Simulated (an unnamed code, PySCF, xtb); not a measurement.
Stretching the Si1–H2 bond in SiH4 (SMILES [SiH4]) (multiplicity 1 held, fragments rigid). Energies count from the point at 1.480 Å.
Geometry at that point (charge 0, multiplicity 1):
```xyz
5

Si     0.00000     0.00000     0.00000
H     -0.18364    -1.14635    -0.91836
H     -0.73864     1.17247    -0.52051
H      1.44017     0.32787     0.09808
H     -0.51789    -0.35400     1.34078
```

R- and RO- levels are restricted; in cc, def2 and unpolarised 6-31G sets they are followed outwards from rest. Curves can end on different states.

Correlated levels freeze the cores. Rows in 6-31G* carry no dispersion term and start afresh at each structure (6-31G* with six Cartesian d functions).

Run with the unnamed code with Gaussian orbitals; PySCF for 6-31G* rows; xtb for the GFN methods.  The GFN methods have no spin term and hold the electronic entropy of 300 K.

Q: What energy at R = 4.737 Å does GFN2-xTB give?

A: 4.49 eV

Q: What is the computed energy at R = 4.737 Å (R-MP2/cc-pV(T+d)Z)?

A: 5.61 eV

Q: What is the computed energy at R = 4.737 Å (R-B3LYP/6-31G*)?

A: 5.79 eV

Doubts at one or more of the structures used: a restricted determinant that unrestricted orbitals would lower (R-B3LYP/6-31G*, R-MP2/cc-pV(T+d)Z).
